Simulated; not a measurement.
Species: S, net charge 0, triplet state.

Quantity: electron affinity (to the doublet state of charge -1; a negative value means that the extra electron is unbound and the number depends on the basis; each state is the SCF solution reached for its spin), in eV. Valence correlation only, unless marked. Open shells are spin-unrestricted. No spin-orbit coupling. No relativistic terms. Anions need diffuse functions: aug- sets have them; def2-D sets add few. Basis-set limits of correlation are two-point, X^-3; Hartree-Fock from the larger set. [CCSD(T)-MP2]/basis is that difference in the basis named.

Measured: 2.08 eV (pymatgen's periodic table); it holds spin-orbit and relativistic effects, which these rows lack, and core correlation, which the frozen-core levels lack.

```csv
level,program,electron affinity (eV),error against measurement
HF/def2-SVPD,unnamed code,0.96,-1.12
r2SCAN/def2-TZVPD,unnamed code,2.12,0.04
wB97X/def2-TZVPD,unnamed code,2.11,0.03
B2PLYP/def2-TZVPD,unnamed code,2.03,-0.05
MP2/def2-SVPD,unnamed code,1.79,-0.29
RI-MP2/aug-cc-pVTZ,unnamed code,1.96,-0.12
CCSD/aug-cc-pV(T+d)Z,unnamed code,1.86,-0.22
CCSD(T)/def2-TZVPPD,unnamed code,1.89,-0.19
"RI-MP2/CBS(aug-cc-pV(T+d)Z,aug-cc-pV(Q+d)Z)+[CCSD(T)-MP2]/aug-cc-pV(Q+d)Z",unnamed code,2.10,0.02
"CCSD(T)/CBS(aug-cc-pV(T+d)Z,aug-cc-pV(Q+d)Z)",unnamed code,2.10,0.02
```

The program is an electronic-structure code.
